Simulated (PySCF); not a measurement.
Identify the compound

The spectra below were simulated for a compound C$_{4}$H$_{8}$O.

¹H NMR (400 MHz, computed): δ 9.65 (d, 1H), 2.22 (m, 1H), 1.04 (d, 6H).

¹³C{¹H} NMR (computed): δ 211.9 (CH), 46.5 (CH), 18.4 (CH3, 2C).

PySCF 2.14.0 with density-fitted response routines calculation with geometry from PBE0-D3(BJ)/def2-TZVP and GIAO B97-2/pcSseg-2 shieldings; no relativistic terms, rapidly exchanging positions averaged, one conformer, no solvent model.

Chemical shifts δ = σref − σ; ¹H (σ = 31.64 ppm) and ¹³C (σ = 185.38 ppm) vs TMS, all at this level.

**Question.** Propose a structure and justify it.

**Answer.** 
1. Rings plus π bonds: 1 (no ring in the answer).
2. 3 carbon signals for 4 carbons: some carbons are equivalent by symmetry or fast rotation.
3. Carbon types of the structure: 2 × CH, 2 × CH3, which accounts for all hydrogens.
4. δC 211.9: aldehyde carbonyl carbon; low-lying n→π* states of the double bond to the heteroatom give a large paramagnetic term (-277 ppm).
5. δC 46.5: sp3 CH α to a carbonyl; the adjacent C=O deshields it moderately.
6. δC 18.4: methyl carbon; saturated and bonded to C and H only.
7. δH 9.65: hydrogen on an aldehyde carbonyl carbon; the C=O anisotropy and electron withdrawal place aldehyde protons far downfield.
8. δH 2.22: hydrogen on an sp3 CH α to a carbonyl; α to C=O.
9. δH 1.04: hydrogen on a methyl carbon.

These data were computed for `CC(C)C=O`.

The shifts were computed for this structure.

Shifts are as computed. Against solution values, carbons near 30 ppm lie about +3 ppm off and those near 130 ppm about +7 ppm. Of 1211 compounds with measured shifts, 218 miss one by over three times the rms of a fit or turn the order of signals round; such compounds aren't used in these exercises. Multiplicities follow the n + 1 count of equivalent neighbours, as no J values were calculated; m marks all less simple cases, F and P coupling included.

Timing: the B97-2/pcSseg-2 NMR shielding run behind this (13 atoms in its input) took 24 s of wall time on one thread of Arm Neoverse V2, with a peak memory of 1.1 GiB. The host was shared, so the time is rough.
